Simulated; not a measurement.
Born–Oppenheimer molecular dynamics of BH4NO (7 atoms, charge 0, multiplicity 1). It goes on from the last frame of an earlier run, with new velocities.

Theory: RKS PBE0/def2-SVP.

- ensemble: NVT, Langevin thermostat
- time step: 1 fs
- steps asked: 250
- set temperature: 500 K
- friction: 0.05 /fs
- temperature schedule: 62 steps to 500 K, then 188 steps to 1000 K
- seed: 134376

Frames 20 fs apart, positions in Å, forces in eV/Å.

Velocities at 0 fs (Å/ps):

```
B 0.03 -13.49 0.28
H -6.64 -5.13 -13.51
O 0.86 4.25 1.64
H 1.56 31.30 36.38
N -0.64 3.48 -1.28
H -26.00 4.14 -2.73
H 26.04 -1.45 -31.50
```

```xyz
7
Properties=species:S:1:pos:R:3:forces:R:3 time_fs=0 energy_less_start_eV=0.000 T=429
B -0.040 -0.210 0.080 -0.76 0.17 -0.24
H -0.202 -0.353 1.266 0.14 0.20 0.18
O 1.239 -0.195 -0.401 -0.22 -0.49 -0.50
H 1.273 -0.281 -1.369 0.06 0.24 0.47
N -1.210 -0.090 -0.733 0.76 0.14 -0.45
H -2.100 0.262 -0.400 0.11 -0.33 0.20
H -1.127 0.007 -1.747 -0.08 0.07 0.35
7
Properties=species:S:1:pos:R:3:forces:R:3 time_fs=20 energy_less_start_eV=0.095 T=443
B -0.083 -0.146 0.169 0.66 0.18 -0.48
H -0.313 -0.125 1.363 -0.10 -0.14 -0.25
O 1.226 -0.188 -0.258 -0.37 -0.24 2.17
H 1.163 -0.021 -1.170 0.49 0.22 -2.12
N -1.095 -0.043 -0.806 -2.14 -0.04 0.14
H -2.079 -0.015 -0.495 0.84 0.02 -0.12
H -1.100 -0.091 -1.832 0.62 0.00 0.66
7
Properties=species:S:1:pos:R:3:forces:R:3 time_fs=40 energy_less_start_eV=0.243 T=228
B -0.116 -0.016 0.126 1.03 -0.42 1.20
H -0.286 0.115 1.297 -0.43 0.07 0.54
O 1.221 -0.239 -0.132 -0.41 0.57 -0.18
H 1.551 -0.035 -1.007 -0.10 -0.23 -0.37
N -1.190 -0.010 -0.755 -1.36 -1.69 -2.19
H -2.160 -0.330 -0.493 1.64 0.90 -0.01
H -0.975 -0.440 -1.691 -0.37 0.79 1.01
7
Properties=species:S:1:pos:R:3:forces:R:3 time_fs=60 energy_less_start_eV=0.340 T=443
B -0.159 -0.135 0.160 -0.02 1.53 0.11
H -0.614 0.217 1.267 0.73 -0.53 -0.37
O 1.166 -0.187 -0.099 0.51 -0.70 1.64
H 1.387 -0.210 -1.015 0.10 -0.08 -1.00
N -1.108 -0.035 -0.859 -1.56 -0.59 -1.73
H -1.918 0.484 -0.543 -0.39 -0.40 -0.27
H -1.226 -0.420 -1.833 0.63 0.76 1.64
7
Properties=species:S:1:pos:R:3:forces:R:3 time_fs=80 energy_less_start_eV=0.239 T=607
B -0.156 -0.111 0.173 -0.65 -1.02 -1.24
H -0.404 -0.401 1.269 -0.65 0.43 1.44
O 1.176 -0.238 -0.066 0.76 0.29 -1.97
H 1.450 -0.172 -1.024 -0.50 0.00 1.56
N -1.163 -0.043 -0.844 3.24 -0.26 0.53
H -2.099 0.208 -0.757 -1.84 0.31 0.26
H -0.802 -0.149 -1.777 -0.37 0.26 -0.57
7
Properties=species:S:1:pos:R:3:forces:R:3 time_fs=100 energy_less_start_eV=0.398 T=527
B -0.189 -0.269 0.194 -0.14 1.77 1.42
H -0.437 -0.154 1.433 -0.62 -1.02 -1.06
O 1.155 -0.258 0.068 0.03 -0.47 0.90
H 1.434 0.050 -0.766 0.75 0.29 -1.79
N -1.146 0.036 -0.812 1.66 -0.36 0.35
H -2.068 -0.106 -0.516 -1.78 0.15 0.18
H -1.032 0.539 -1.683 0.10 -0.36 -0.02
7
Properties=species:S:1:pos:R:3:forces:R:3 time_fs=120 energy_less_start_eV=0.418 T=849
B -0.285 -0.313 0.175 0.56 -1.61 -1.71
H -0.721 -1.195 0.835 -0.38 0.14 1.25
O 1.103 -0.287 0.078 -1.46 -0.07 1.67
H 1.357 0.040 -0.758 0.73 0.82 -1.46
N -1.140 0.155 -0.855 -0.40 0.15 -0.27
H -2.148 -0.177 -0.952 2.17 0.90 0.00
H -0.660 0.615 -1.654 -1.23 -0.34 0.52
7
Properties=species:S:1:pos:R:3:forces:R:3 time_fs=140 energy_less_start_eV=0.254 T=385
B -0.315 -0.544 -0.034 -2.84 1.67 -0.43
H -0.958 -1.189 0.791 0.52 -0.38 -0.50
O 1.001 -0.386 0.076 1.85 1.02 -0.26
H 1.376 0.395 -0.407 -0.59 -1.24 0.50
N -1.137 0.326 -0.891 0.33 -0.61 -1.35
H -2.050 0.006 -1.298 1.17 0.36 1.02
H -0.682 0.933 -1.619 -0.44 -0.83 1.02
7
Properties=species:S:1:pos:R:3:forces:R:3 time_fs=160 energy_less_start_eV=0.176 T=565
B -0.367 -0.570 -0.054 -1.60 0.46 -2.14
H -0.935 -1.547 0.395 0.35 0.23 0.55
O 0.951 -0.377 0.022 0.83 -1.41 1.63
H 1.400 0.293 -0.457 0.18 1.02 -0.71
N -1.152 0.246 -0.943 3.22 0.71 0.46
H -2.059 0.028 -1.189 -2.34 -0.53 -0.57
H -0.674 0.857 -1.632 -0.64 -0.48 0.78
7
Properties=species:S:1:pos:R:3:forces:R:3 time_fs=180 energy_less_start_eV=0.521 T=678
B -0.361 -0.627 -0.126 2.17 1.09 1.53
H -0.801 -1.348 0.789 -0.08 -0.02 -1.08
O 1.040 -0.395 0.057 -1.39 1.22 -2.52
H 1.326 0.241 -0.692 -0.42 -1.55 1.89
N -1.136 0.174 -1.010 -1.17 -4.28 1.66
H -2.117 -0.182 -0.999 0.97 1.60 -0.51
H -0.815 1.062 -1.239 -0.08 1.95 -0.97
7
Properties=species:S:1:pos:R:3:forces:R:3 time_fs=200 energy_less_start_eV=0.264 T=1154
B -0.373 -0.614 -0.137 1.81 -1.25 -0.85
H -0.804 -1.688 0.319 0.11 0.97 0.40
O 1.002 -0.449 -0.118 -1.84 -2.70 2.48
H 1.390 0.193 -0.632 1.08 2.47 -1.84
N -1.180 0.140 -0.980 -0.47 0.17 -0.05
H -2.132 -0.203 -1.008 -0.12 0.49 -0.62
H -0.812 0.703 -1.752 -0.58 -0.14 0.48
7
Properties=species:S:1:pos:R:3:forces:R:3 time_fs=220 energy_less_start_eV=0.521 T=882
B -0.367 -0.809 -0.280 -2.97 2.40 -1.34
H -0.976 -1.598 0.347 0.41 -1.12 0.68
O 0.872 -0.430 -0.137 4.40 2.40 -0.31
H 1.233 0.455 -0.549 -1.63 -2.95 1.11
N -1.289 0.001 -1.044 -0.33 -1.94 1.29
H -2.179 -0.474 -1.085 -0.40 0.27 -0.23
H -1.107 0.471 -1.889 0.52 0.94 -1.19
```

Of the whole run (250 fs, mean temperature of the second half 716 K): The schedule's set-point averaged 834 K over the second half and the system 716 K. A run of 0.25 ps of so small a system gives no equilibrium averages.

Time of the run: 5.4 min on 1 thread of Arm Neoverse V1, with other jobs on the host, peak memory 0.1 GiB.
